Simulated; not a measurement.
Basis-set series for C3H8FN (`CN(C)CF`). Charge 0, multiplicity 1. All single points use the PBE0-D4/def2-TZVP geometry. It is one conformer, not always the lowest.

```json
{"functional": "PBE0-D4", "basis": "def2-SVP", "functions": "110", "energy (Eh)": "-273.21332", "HOMO (eV)": "-6.66", "LUMO (eV)": "1.80"}
{"functional": "PBE0-D4", "basis": "def2-QZVPP", "functions": "525", "energy (Eh)": "-273.54436", "HOMO (eV)": "-6.84", "LUMO (eV)": "0.68"}
{"functional": "ωB97M-V", "basis": "def2-SVP", "functions": "110", "energy (Eh)": "-273.38232", "HOMO (eV)": "-8.99", "LUMO (eV)": "3.44"}
{"functional": "ωB97M-V", "basis": "def2-QZVPP", "functions": "525", "energy (Eh)": "-273.72660", "HOMO (eV)": "-9.18", "LUMO (eV)": "1.81"}
```

Task: Give the rows for def2-TZVPP. (Estimate.)

Result: Computed: 
| functional | basis | functions | energy (Eh) | HOMO (eV) | LUMO (eV) |
| --- | --- | --- | --- | --- | --- |
| PBE0-D4 | def2-TZVPP | 267 | -273.52906 | -6.81 | 1.23 |
| ωB97M-V | def2-TZVPP | 267 | -273.71155 | -9.15 | 2.69 |

Positive LUMOs are unbound and depend on the basis.

Wall times of runs on this molecule (13 atoms): PBE0-D4/def2-SVP single point, 0.9 s; PBE0-D4/def2-QZVPP single point, 6.5 s; wB97M-V/def2-TZVPP single point, 9 s; PBE0-D4/def2-TZVP vibrational analysis, 2.2 min. They ran on 4 threads of Arm Neoverse V2. The hosts were shared, and the program was a development build.
